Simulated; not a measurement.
We consider 1T (CdI2-type) VS2, described by r²SCAN (plane waves, PAW).

Numerical settings: plane-wave cutoff 560 eV, 18×18×10 k mesh (along the axes of the cell as run), Fermi–Dirac smearing 0.05 eV, spin-polarised start, scalar-relativistic PAW data made under PBE.

Shape and atoms are relaxed at each volume.

Pressure at four volumes; x = ln(V/18.472 Å³). One pressure is withheld.

```csv
V (Å³/atom),x,P (GPa)
17.733,-0.0408,1.069
18.472,0.0000,-0.005
18.841,0.0198,-0.319
19.211,0.0392,?
```

Pass a parabola P(x) through the three rows shown, estimate the bulk modulus and its pressure derivative near zero pressure, and predict the withheld pressure.

Slopes between the rows: (-0.005 − (1.069))/(0.0000 − (-0.0408)) = -26.32 and (-0.319 − (-0.005))/(0.0198 − (0.0000)) = -15.86 GPa. Their difference over the span 0.0606 is c = 10.46/0.0606 = 172.6 GPa, so P(x) = 1.069 + (-26.32)(x − (-0.0408)) + 172.6 (x − (-0.0408))(x − (0.0000)). At the middle row B = −dP/dx = −[-26.32 + 172.6 × 0.0408] = 19.3 GPa, and B′ = dB/dP = 2c/B = 17.9. At x = 0.0392 the parabola gives -0.495 GPa; the run gives -0.544 GPa. The Birch–Murnaghan fit to the energies at all volumes has B0 = 19.3 GPa and B′ = 15.6.

Note: the magnetic order was assumed, not searched for or taken from measurement; the cell comes from a level without a dispersion term, which matters for the spacing of layers, chains or molecules; the relaxation could not lower the start's symmetry, so the cell can be a saddle point above a distorted one; the cell has widely spaced layers and the level no dispersion term, so their spacing and the moduli can rest on weak binding.
